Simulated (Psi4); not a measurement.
# BH2O (SMILES [BH]O): UB3LYP/def2-SVP (sweep point 4)

What is the vertical doublet–quartet gap of BH2O at UB3LYP/def2-SVP (sweep point 4)? The job is set up through a Python script.

The results are computed with Psi4 1.11.

4 further runs of the same task are left out: 4 set aside as unsound or not needed.

## 1. The system as given

The species is BH2O (4 atoms), meant as a doublet with charge 0. As SMILES, `[BH]O`. The shape is that of a PBE0-D4/def2-TZVP optimisation.

Bond lengths: B1–O2 1.333 Å, B1–H3 1.201 Å, O2–H4 0.961 Å. Angles: B1–O2–H4 114.6°, O2–B1–H3 121.0°.

## 2. A single-point energy at UB3LYP/def2-SVP (sweep point 4)

Input file bh2o.py:

```python
import psi4

psi4.set_memory('1600 MB')
psi4.set_num_threads(1)
psi4.core.set_output_file('output.dat', False)

m = psi4.geometry("""
0 2
B     -0.01152733    -0.91746203     0.73378065
O      0.22620022     1.02895587    -0.84773114
H     -2.01104654    -1.95095325     1.02101903
H      1.90125345     1.72569790    -0.94542998
units au
symmetry c1
""")

psi4.set_options({
    'basis': 'def2-SVP',
    'reference': 'uks',
    'puream': True,
    'scf_type': 'pk',
    'dft_radial_points': 50,
    'dft_spherical_points': 194,
    'maxiter': 150,
})

E, wfn = psi4.energy('b3lyp', molecule=m, return_wfn=True)
print(f'b3lyp energy: {E:.10f} Eh')
```

Command:

```bash
$ python bh2o.py
```

output.dat, cut to the lines that bear on the results:

```text
[...]
  Running in c1 symmetry.
[...]
  Nuclear repulsion =   25.941696505943401
[...]
  Multiplicity = 2
[...]
  Nalpha       = 8
  Nbeta        = 7
[...]
    Number of basis functions: 38
[...]
   @UKS iter   1:  -101.02998352971281   -3.42405e-01   1.51385e-02 ADIIS/DIIS
[...]
   @UKS iter   8:  -101.16257593488349   -1.13090e-08   7.82798e-07 DIIS
[...]
   @S^2 Observed:                7.514285268E-01
[...]
    Orbital Energies [Eh]
    ---------------------
    Alpha Occupied:
       1A    -19.181881     2A     -6.798808     3A     -1.044338
       4A     -0.593623     5A     -0.438611     6A     -0.412499
       7A     -0.390659     8A     -0.191276
    Alpha Virtual:
       9A     -0.020768    10A      0.041457    11A      0.161740
      12A      0.184217    13A      0.221768    14A      0.284718
      15A      0.306593    16A      0.512226    17A      0.543489
      18A      0.681384    19A      0.916226    20A      0.928932
      21A      0.945673    22A      0.968628    23A      1.094135
      24A      1.126284    25A      1.247154    26A      1.353382
[...]
  @UKS Final Energy:  -101.16257593488349
   => Energetics <=
    Nuclear Repulsion Energy =             25.9416965059434013
    One-Electron Energy =                -188.5890158320317198
    Two-Electron Energy =                  72.2919682416590774
    DFT Exchange-Correlation Energy =     -10.8072248504542561
    Empirical Dispersion Energy =           0.0000000000000000
    VV10 Nonlocal Energy =                  0.0000000000000000
    Total Energy =                       -101.1625759348834919
[...]
 Multipole Moments:
 ------------------------------------------------------------------------------------
     Multipole            Electronic (a.u.)      Nuclear  (a.u.)        Total (a.u.)
 ------------------------------------------------------------------------------------
 L = 1.  Multiply by 2.5417464519 to convert [e a0] to [Debye]
 Dipole X            :          0.5637942           -0.1051617            0.4586326
 Dipole Y            :          0.1408092            0.2503438            0.3911530
 Dipole Z            :          0.0468943           -0.2436892           -0.1967949
 Magnitude           :                                                    0.6340921
[...]
```

On the terminal:

```text
b3lyp energy: -101.1625759349 Eh
```

It took 2.5 s on 1 thread of Intel Xeon Platinum 8488C (Sapphire Rapids), shared host; peak memory 0.23 GiB.

## 3. The quartet

Input file run.py:

```python
import psi4

psi4.set_memory(1600000000)
psi4.set_num_threads(1)
psi4.core.set_output_file('psi4.out', False)

geom = psi4.geometry("""
0 4
B     -0.01152733    -0.91746203     0.73378065
O      0.22620022     1.02895587    -0.84773114
H     -2.01104654    -1.95095325     1.02101903
H      1.90125345     1.72569790    -0.94542998
units au
symmetry c1
""")

options = {'reference': 'uks', 'puream': True, 'scf_type': 'pk', 'dft_radial_points': 50, 'dft_spherical_points': 194, 'maxiter': 150}
psi4.set_options(options)

e, wfn = psi4.energy('b3lyp/def2-SVP', molecule=geom, return_wfn=True)
print('E =', round(e, 9))
```

Command:

```bash
$ python run.py
```

psi4.out, cut to the lines that bear on the results:

```text
[...]
  Running in c1 symmetry.
[...]
  Nuclear repulsion =   25.941696505943401
[...]
  Multiplicity = 4
[...]
  Nalpha       = 9
  Nbeta        = 6
[...]
    Number of basis functions: 38
[...]
   @UKS iter   1:  -100.70746280850027   -1.98842e-02   1.62309e-02 DIIS/ADIIS
[...]
   @UKS iter  18:  -100.88114674988941   -6.34070e-09   6.23126e-07 DIIS
[...]
   @S^2 Observed:                3.753578184E+00
[...]
    Orbital Energies [Eh]
    ---------------------
    Alpha Occupied:
       1A    -19.260458     2A     -6.774503     3A     -1.120565
       4A     -0.653777     5A     -0.499860     6A     -0.490102
       7A     -0.469432     8A     -0.192695     9A     -0.118729
    Alpha Virtual:
      10A      0.013370    11A      0.139890    12A      0.162376
      13A      0.215237    14A      0.286240    15A      0.290684
      16A      0.479601    17A      0.508456    18A      0.638970
      19A      0.861138    20A      0.874001    21A      0.915541
      22A      0.935381    23A      1.066429    24A      1.081315
      25A      1.207636    26A      1.314670    27A      1.425222
[...]
  @UKS Final Energy:  -100.88114674988941
   => Energetics <=
    Nuclear Repulsion Energy =             25.9416965059434013
    One-Electron Energy =                -187.7878031254360849
    Two-Electron Energy =                  71.7437828253079033
    DFT Exchange-Correlation Energy =     -10.7788229557046442
    Empirical Dispersion Energy =           0.0000000000000000
    VV10 Nonlocal Energy =                  0.0000000000000000
    Total Energy =                       -100.8811467498894103
[...]
 Multipole Moments:
 ------------------------------------------------------------------------------------
     Multipole            Electronic (a.u.)      Nuclear  (a.u.)        Total (a.u.)
 ------------------------------------------------------------------------------------
 L = 1.  Multiply by 2.5417464519 to convert [e a0] to [Debye]
 Dipole X            :          0.2978258           -0.1051617            0.1926641
 Dipole Y            :          0.5799289            0.2503438            0.8302727
 Dipole Z            :         -0.2559809           -0.2436892           -0.4996701
 Magnitude           :                                                    0.9879992
[...]
```

On the terminal:

```text
E = -100.88114675
```

It took 4.5 s on 1 thread of Intel Xeon Platinum 8488C (Sapphire Rapids), shared host; peak memory 0.24 GiB.

## 4. Results

Level: UB3LYP/def2-SVP (sweep point 4).

| quantity | value |
| --- | --- |
| doublet: total energy | -101.16258 Eh |
| doublet: dipole moment | 1.61 D |
| doublet: HOMO energy (highest over α and β) | -5.20 eV |
| doublet: LUMO energy (lowest over α and β) | -1.35 eV |
| doublet: ⟨S²⟩ | 0.751 |
| quartet: total energy | -100.88115 Eh |
| quartet: dipole moment | 2.51 D |
| quartet: HOMO energy (highest over α and β) | -3.23 eV |
| quartet: ⟨S²⟩ | 3.754 |
| vertical energy of the quartet above the doublet | 7.658 eV |

What this shows: At this shape the quartet lies 7.66 eV (177 kcal/mol) above the doublet.
